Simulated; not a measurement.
# Which is lower?

The two ends of one reaction step of C$_{2}$H$_{3}$Cl$_{2}$F, closed shell (PBE0-D4/def2-TZVP).

A:

```json
{"atom": "F1", "x (Å)": "-0.3842", "y (Å)": "-1.4568", "z (Å)": "0.8487"}
{"atom": "C2", "x (Å)": "-0.2950", "y (Å)": "-0.5770", "z (Å)": "-0.1690"}
{"atom": "Cl3", "x (Å)": "0.6333", "y (Å)": "-1.3529", "z (Å)": "-1.4700"}
{"atom": "Cl4", "x (Å)": "-1.9446", "y (Å)": "-0.2482", "z (Å)": "-0.7409"}
{"atom": "C5", "x (Å)": "0.3765", "y (Å)": "0.6837", "z (Å)": "0.2955"}
{"atom": "H6", "x (Å)": "1.3759", "y (Å)": "0.4383", "z (Å)": "0.6565"}
{"atom": "H7", "x (Å)": "0.4492", "y (Å)": "1.3941", "z (Å)": "-0.5254"}
{"atom": "H8", "x (Å)": "-0.2111", "y (Å)": "1.1186", "z (Å)": "1.1047"}
```

B:

F1  (-0.559, -0.733, 2.278)
C2  (-0.071, -0.214, -0.907)
Cl3  (0.807, -1.617, -1.342)
Cl4  (-1.682, -0.174, -1.484)
C5  (0.457, 0.768, -0.185)
H6  (1.487, 0.712, 0.141)
H7  (-0.128, 1.648, 0.049)
H8  (-0.310, -0.389, 1.451)
(Å)

Basis: def2-TZVPP; cores frozen in the correlated methods. B3LYP uses VWN-RPA correlation.

Task: Which structure is lower at CCSD(T), and by how much? (To be estimated.)

Result: The calculation gives: A, by 15.66 kcal/mol (electronic energy, against the other). By their contacts, A is C₂H₃Cl₂F (CC(F)(Cl)Cl) and B is a complex of C₂H₂Cl₂ (C=C(Cl)Cl) + HF.

All methods give the same order:

```json
{"method": "SPW92", "E(B) − E(A) (kcal/mol)": "22.42"}
{"method": "PBE-D4", "E(B) − E(A) (kcal/mol)": "16.12"}
{"method": "BLYP-D4", "E(B) − E(A) (kcal/mol)": "12.81"}
{"method": "r2SCAN-D4", "E(B) − E(A) (kcal/mol)": "19.03"}
{"method": "B97M-V", "E(B) − E(A) (kcal/mol)": "19.08"}
{"method": "PBE0-D4", "E(B) − E(A) (kcal/mol)": "18.54"}
{"method": "B3LYP-D4", "E(B) − E(A) (kcal/mol)": "15.25"}
{"method": "r2SCAN0-D4", "E(B) − E(A) (kcal/mol)": "20.11"}
{"method": "BHLYP-D4", "E(B) − E(A) (kcal/mol)": "18.44"}
{"method": "CAM-B3LYP-D4", "E(B) − E(A) (kcal/mol)": "18.53"}
{"method": "wB97X-V", "E(B) − E(A) (kcal/mol)": "21.09"}
{"method": "wB97M-V", "E(B) − E(A) (kcal/mol)": "18.87"}
{"method": "B2PLYP", "E(B) − E(A) (kcal/mol)": "15.38"}
{"method": "PBE-QIDH", "E(B) − E(A) (kcal/mol)": "19.11"}
{"method": "RPA on PBE", "E(B) − E(A) (kcal/mol)": "16.36"}
{"method": "HF", "E(B) − E(A) (kcal/mol)": "18.68"}
{"method": "MP2", "E(B) − E(A) (kcal/mol)": "14.80"}
{"method": "CCSD", "E(B) − E(A) (kcal/mol)": "16.35"}
{"method": "CCSD(T)", "E(B) − E(A) (kcal/mol)": "15.66"}
```

No T1 diagnostic of these runs exceeds 0.011.

For scale, one of the runs: CCSD(T)/def2-TZVPP, 219 basis functions (an equivalent command: `dft run in.yaml --threads 4`). Time: 85 s of wall clock on 4 CPU threads; the host was shared. Peak host memory: 3.4 GiB.
